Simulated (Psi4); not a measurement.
**SiNH4O− (SMILES N[SiH-]O) at B3LYP/cc-pVTZ-F12 (density fitting, sweep point 2)**

What is the energy change on altering one bond length of SiNH4O− at B3LYP/cc-pVTZ-F12 (density fitting, sweep point 2)? 

The results are computed with Psi4 1.11.

**1. The system as given**

SiNH4O− has 7 atoms, charge -1, and is taken as a singlet. As SMILES, `N[SiH-]O`. Geometry: relaxed at GFN2-xTB. This is one conformer, not always the lowest.

Bond lengths: N1–Si2 1.835 Å, Si2–O3 1.697 Å, N1–H4 1.017 Å, N1–H5 1.016 Å, Si2–H6 1.554 Å, O3–H7 0.962 Å. Angles: N1–Si2–O3 100.2°, N1–Si2–H6 94.0°, O3–Si2–H6 101.8°, Si2–N1–H4 110.5°, Si2–N1–H5 109.5°, Si2–O3–H7 113.4°, H4–N1–H5 105.9°.

**2. The energy at B3LYP/cc-pVTZ-F12 (density fitting, sweep point 2)**

Contents of run.py:

```python
import psi4

psi4.set_memory('1600 MB')
psi4.set_num_threads(1)
psi4.set_output_file('h4nosi.out', False)

m = psi4.geometry("""
-1 1
N     -1.77681499     0.15180170    -0.92587131
Si     0.77129172     1.18107883     1.18799523
O      3.26070353    -0.34311757    -0.14150269
H     -1.66573689     1.06918814    -2.61010862
H     -3.47197491     0.64199666    -0.17119029
H      0.01387059    -0.66724340     3.34118697
H      2.86867985    -2.03372326    -0.68050927
units au
symmetry c1
""")

psi4.set_options(dict(basis='cc-pVTZ-F12', puream=True, scf_type='df', dft_radial_points=99, dft_spherical_points=590))

e, wfn = psi4.energy('B3LYP', molecule=m, return_wfn=True)
print('E =', round(e, 9))
```

On the command line:

```sh
$ python run.py
```

h4nosi.out:

```text
Psi4 1.11 release

   => Loading Basis Set <=

    Name: CC-PVTZ-F12
    Role: ORBITAL
    Keyword: BASIS

         ---------------------------------------------------------
                                   SCF
                              RKS Reference
                        1 Threads,   1525 MiB Core
         ---------------------------------------------------------

  ==> Geometry <==

    Molecular point group: c1
    Full point group: C1

    Geometry (in Bohr), charge = -1, multiplicity = 1:

       Center              X                  Y                   Z               Mass
    ------------   -----------------  -----------------  -----------------  -----------------
         N           -2.528019788838    -0.310780684573    -1.214334687388    14.003074004430
         SI           0.020086921162     0.718496445427     0.899531852612    27.976926534650
         O            2.509498731162    -0.805699954573    -0.429966067388    15.994914619570
         H           -2.416941688838     0.606605755427    -2.898571997388     1.007825032230
         H           -4.223179708838     0.179414275427    -0.459653667388     1.007825032230
         H           -0.737334208838    -1.129825784573     3.052723592612     1.007825032230
         H            2.117475051162    -2.496305644573    -0.968972647388     1.007825032230

  Running in c1 symmetry.

  Rotational constants: A =      0.66295  B =      0.25124  C =      0.19626 [cm^-1]
  Rotational constants: A =  19874.65233  B =   7531.94086  C =   5883.87048 [MHz]
  Nuclear repulsion =  108.376372024608187

  Charge       = -1
  Multiplicity = 1
  Electrons    = 34
  Nalpha       = 17
  Nbeta        = 17

  ==> Algorithm <==

  SCF Algorithm Type is DF.
  DIIS enabled.
  MOM disabled.
  Fractional occupation disabled.
  Guess Type is SAD.
  Energy threshold   = 1.00e-06
  Density threshold  = 1.00e-06
  Integral threshold = 1.00e-12

  ==> Primary Basis <==

  Basis Set: CC-PVTZ-F12
    Blend: CC-PVTZ-F12
    Number of shells: 86
    Number of basis functions: 240
    Number of Cartesian functions: 272
    Spherical Harmonics?: true
    Max angular momentum: 3

  ==> DFT Potential <==

   => LibXC <=

    Version 7.1.2

   => Composite Functional: B3LYP <=

    B3LYP Hyb-GGA Exchange-Correlation Functional

    Deriv               =              1
    GGA                 =           TRUE
    Meta                =          FALSE

    Exchange Hybrid     =           TRUE
    MP2 Hybrid          =          FALSE

   => Exchange Functionals <=

    0.0800   Slater exchange
    0.7200         Becke 88

   => Exact (HF) Exchange <=

    0.2000               HF

   => Correlation Functionals <=

    0.1900   Vosko, Wilk & Nusair (VWN5_RPA)
    0.8100   Lee, Yang & Parr

   => LibXC Density Thresholds  <==

    XC_HYB_GGA_XC_B3LYP:  1.00E-15

   => Molecular Quadrature <=

    Radial Scheme          =       TREUTLER
    Pruning Scheme         =           NONE
    Nuclear Scheme         =       TREUTLER

    Blocking Scheme        =         OCTREE
    BS radius alpha        =              1
    Pruning alpha          =              1
    Radial Points          =             99
    Spherical Points       =            590
    Total Points           =         394536
    Total Blocks           =           2855
    Max Points             =            256
    Max Functions          =            235
    Weights Tolerance      =       1.00E-15

   => Loading Basis Set <=

    Name: (CC-PVTZ-F12 AUX)
    Role: JKFIT
    Keyword: DF_BASIS_SCF

  ==> Integral Setup <==

  DFHelper Memory: AOs need 0.254 GiB; user supplied 0.254 GiB.
  SCF_SUBTYPE=INCORE selected. In-core MEM_DF algorithm will be used.
  Using in-core AOs.

  ==> MemDFJK: Density-Fitted J/K Matrices <==

    J tasked:                   Yes
    K tasked:                   Yes
    wK tasked:                   No
    Memory [MiB]:               260
    Algorithm:                 Core
    Schwarz Cutoff:           1E-12
    Mask sparsity (%):       1.9132
    Fitting Condition:        1E-10

   => Auxiliary Basis Set <=

  Basis Set: (CC-PVTZ-F12 AUX)
    Blend: CC-PVQZ-JKFIT
    Number of shells: 148
    Number of basis functions: 564
    Number of Cartesian functions: 739
    Spherical Harmonics?: true
    Max angular momentum: 5

  Cached 33.3% of DFT collocation blocks in 0.716 [GiB].

  Minimum eigenvalue in the overlap matrix is 1.0085838351E-04.
  Reciprocal condition number of the overlap matrix is 1.0418407535E-05.
    Using symmetric orthogonalization.

  ==> Pre-Iterations <==

  SCF Guess: Superposition of Atomic Densities via on-the-fly atomic UHF (no occupation information).

   -------------------------
    Irrep   Nso     Nmo
   -------------------------
     A        240     240
   -------------------------
    Total     240     240
   -------------------------

  ==> Iterations <==

                           Total Energy        Delta E     RMS |[F,P]|

   @DF-RKS iter SAD:  -421.29161946798689   -4.21292e+02   0.00000e+00
   @DF-RKS iter   1:  -421.42144867663188   -1.29829e-01   5.11953e-03 ADIIS/DIIS
   @DF-RKS iter   2:  -414.81868711005080    6.60276e+00   1.22866e-02 ADIIS/DIIS
   @DF-RKS iter   3:  -421.97034684816754   -7.15166e+00   1.46291e-03 ADIIS/DIIS
   @DF-RKS iter   4:  -421.99390587885415   -2.35590e-02   1.44415e-03 ADIIS/DIIS
   @DF-RKS iter   5:  -422.03748720866503   -4.35813e-02   3.86176e-04 ADIIS/DIIS
   @DF-RKS iter   6:  -422.04136417801385   -3.87697e-03   8.50688e-05 DIIS
   @DF-RKS iter   7:  -422.04152399848397   -1.59820e-04   2.17716e-05 DIIS
   @DF-RKS iter   8:  -422.04153769747222   -1.36990e-05   4.93701e-06 DIIS
   @DF-RKS iter   9:  -422.04153838964749   -6.92175e-07   1.86841e-06 DIIS
   @DF-RKS iter  10:  -422.04153852977623   -1.40129e-07   4.36267e-07 DIIS
  Energy and wave function converged.

  ==> Post-Iterations <==

   Electrons on quadrature grid:
      Ntotal   =   34.0000033543 ; deviation = 3.354e-06

    Orbital Energies [Eh]
    ---------------------

    Doubly Occupied:

       1A    -65.886835     2A    -18.920235     3A    -14.101514
       4A     -5.051954     5A     -3.411529     6A     -3.410592
       7A     -3.407507     8A     -0.796237     9A     -0.650657
      10A     -0.334921    11A     -0.291593    12A     -0.262464
      13A     -0.170546    14A     -0.152807    15A     -0.114704
      16A     -0.097856    17A      0.024670

    Virtual:

      18A      0.111525    19A      0.116850    20A      0.125152
      21A      0.131926    22A      0.176272    23A      0.191063
      24A      0.196706    25A      0.207770    26A      0.219275
      27A      0.227546    28A      0.241243    29A      0.252419
      30A      0.275413    31A      0.298941    32A      0.309851
      33A      0.313172    34A      0.333131    35A      0.337037
      36A      0.375680    37A      0.402220    38A      0.409243
      39A      0.417624    40A      0.444314    41A      0.474512
      42A      0.489228    43A      0.506588    44A      0.523415
      45A      0.540903    46A      0.556577    47A      0.565091
      48A      0.572854    49A      0.599568    50A      0.609879
      51A      0.641861    52A      0.663405    53A      0.681037
      54A      0.702103    55A      0.707391    56A      0.733607
      57A      0.747052    58A      0.771321    59A      0.771748
      60A      0.793317    61A      0.805047    62A      0.831127
      63A      0.840475    64A      0.869364    65A      0.911570
      66A      0.944119    67A      0.955480    68A      0.979147
      69A      0.988576    70A      1.004268    71A      1.032221
      72A      1.066881    73A      1.070600    74A      1.091079
      75A      1.110871    76A      1.126357    77A      1.152986
      78A      1.159092    79A      1.197808    80A      1.227300
      81A      1.244436    82A      1.278483    83A      1.284690
      84A      1.365713    85A      1.369325    86A      1.389833
      87A      1.441162    88A      1.467496    89A      1.480550
      90A      1.517323    91A      1.531880    92A      1.552445
      93A      1.570075    94A      1.637558    95A      1.666821
      96A      1.692503    97A      1.713465    98A      1.735150
      99A      1.747701   100A      1.770480   101A      1.804662
     102A      1.813445   103A      1.854783   104A      1.872881
     105A      1.878805   106A      1.916241   107A      1.922912
     108A      1.951210   109A      1.958344   110A      1.976882
     111A      1.995950   112A      2.014860   113A      2.028432
     114A      2.057212   115A      2.084563   116A      2.088647
     117A      2.132716   118A      2.135616   119A      2.182439
     120A      2.198756   121A      2.220599   122A      2.230843
     123A      2.262539   124A      2.298061   125A      2.323726
     126A      2.356012   127A      2.380526   128A      2.389967
     129A      2.415573   130A      2.446114   131A      2.457728
     132A      2.487893   133A      2.505649   134A      2.542633
     135A      2.559996   136A      2.584306   137A      2.618662
     138A      2.672157   139A      2.710313   140A      2.747068
     141A      2.800305   142A      2.834414   143A      2.856543
     144A      2.884145   145A      2.937146   146A      2.975918
     147A      2.998514   148A      3.027920   149A      3.088720
     150A      3.114548   151A      3.170175   152A      3.247715
     153A      3.292713   154A      3.323425   155A      3.355852
     156A      3.454149   157A      3.475967   158A      3.479748
     159A      3.496192   160A      3.593892   161A      3.628383
     162A      3.680071   163A      3.774326   164A      3.789659
     165A      3.811851   166A      3.876159   167A      3.910537
     168A      3.939022   169A      4.138975   170A      4.167222
     171A      4.243681   172A      4.297705   173A      4.432850
     174A      4.472733   175A      4.698279   176A      4.828359
     177A      5.126087   178A      5.218130   179A      5.242349
     180A      5.325771   181A      5.349138   182A      5.390900
     183A      5.451398   184A      5.527456   185A      5.553307
     186A      5.631825   187A      5.882973   188A      5.945071
     189A      6.072301   190A      6.180761   191A      6.311127
     192A      6.475555   193A      6.489756   194A      6.651285
     195A      6.750693   196A      6.776481   197A      6.837017
     198A      6.868796   199A      6.939063   200A      7.073284
     201A      7.089459   202A      7.245602   203A      7.664813
     204A      7.744614   205A      7.923833   206A      8.259923
     207A      8.294679   208A      8.681222   209A      8.985182
     210A      9.099322   211A      9.372291   212A      9.538898
     213A      9.552241   214A      9.597288   215A      9.684495
     216A      9.748171   217A      9.888332   218A     10.113884
     219A     10.211134   220A     10.290918   221A     10.340823
     222A     10.739861   223A     10.920103   224A     11.021710
     225A     11.088406   226A     11.156549   227A     11.218201
     228A     11.470064   229A     11.796743   230A     18.046731
     231A     18.169899   232A     18.217495   233A     28.812417
     234A     29.189497   235A     29.289371   236A     30.755092
     237A     36.471448   238A     36.807814   239A     37.098901
     240A     41.173399

    Final Occupation by Irrep:
              A
    DOCC [    17 ]
    NA   [    17 ]
    NB   [    17 ]

  @DF-RKS Final Energy:  -422.04153852977623

   => Energetics <=

    Nuclear Repulsion Energy =            108.3763720246081874
    One-Electron Energy =                -804.7225270647245452
    Two-Electron Energy =                 305.1235947704079763
    DFT Exchange-Correlation Energy =     -30.8189782600677908
    Empirical Dispersion Energy =           0.0000000000000000
    VV10 Nonlocal Energy =                  0.0000000000000000
    Total Energy =                       -422.0415385297762327

Computation Completed

Properties will be evaluated at   0.000000,   0.000000,   0.000000 [a0]

Properties computed using the SCF density matrix

 Multipole Moments:

 ------------------------------------------------------------------------------------
     Multipole            Electronic (a.u.)      Nuclear  (a.u.)        Total (a.u.)
 ------------------------------------------------------------------------------------

 L = 1.  Multiply by 2.5417464519 to convert [e a0] to [Debye]
 Dipole X            :          2.1126857           -2.5989123           -0.4862266
 Dipole Y            :          0.4899831           -1.4022256           -0.9122425
 Dipole Z            :         -0.1926249           -0.6211001           -0.8137250
 Magnitude           :                                                    1.3155801

 ------------------------------------------------------------------------------------

	total time  =         39 seconds =       0.65 minutes
```

Standard output:

```text
E = -422.04153853
```

Wall time 40 s (1 thread of Intel Xeon Platinum 8488C (Sapphire Rapids), shared host); peak memory 1.3 GiB.

[end of part 1 of 2]
